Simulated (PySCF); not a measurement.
Oxalyl fluoride, C2F2O2.
Bonds: O1–C2 (double), C2–F3, C2–C4, C4–O5 (double), C4–F6.

The calculation used PBE0-D3(BJ)/def2-SVP geometry optimisation, gas phase in PySCF 2.14.0.

List the bond lengths, angles and torsions at this level.

```
        bond  length (pm)
O1=C2, C4=O5        117.8
C2–F3, C4–F6        131.6
       C2–C4        153.0
```

Bonds in one row agree within 1 pm and their mean is given. A selection of angles:
```
   angle  degrees
O1–C2–F3    124.2
O1–C2–C4    125.8
F3–C2–C4    110.1
```

Torsions: O1–C2–C4–O5 -179° (antiperiplanar).

The 6 heavy atoms lie in one plane (0.006 Å rms).

Point group: C2h (every atom within 0.08 Å of its image). Not checked by PBE0-D3(BJ)/def2-SVP frequencies. One conformer, not necessarily the lowest.

Time: 14 s; peak memory 0.35 GiB. Hardware: one thread of an Arm Neoverse V1, no GPU, shared host. That covers the optimisation of the geometry.


Species: bromodifluoroacetonitrile, C2BrF2N.
Numbering: `[N:1]#[C:2][C:3]([F:4])([F:5])[Br:6]`

Computed, not measured: PySCF 2.14.0, PBE0-D3(BJ)/def2-SVP geometry optimisation, gas phase.

What internal coordinates does the optimisation give?

| bond | length (bohr) |
| --- | --- |
| N1≡C2 | 2.183 |
| C2–C3 | 2.787 |
| C3–F4, C3–F5 | 2.508 |
| C3–Br6 | 3.665 |

Bonds in one row agree within 0.02 bohr and their mean is given. A selection of angles:
| angle | degrees |
| --- | --- |
| N1–C2–C3 | 179.4 |
| C2–C3–F4 | 110.0 |
| C2–C3–Br6 | 109.2 |
| F4–C3–F5 | 108.7 |
| F4–C3–Br6 | 109.5 |

Point group: Cs (tolerance 0.08 Å). No frequency check.

The run took 34 s of wall time on Arm Neoverse V2, one thread (shared host), and the process peaked at 0.42 GiB of memory. These figures are those of the optimisation.
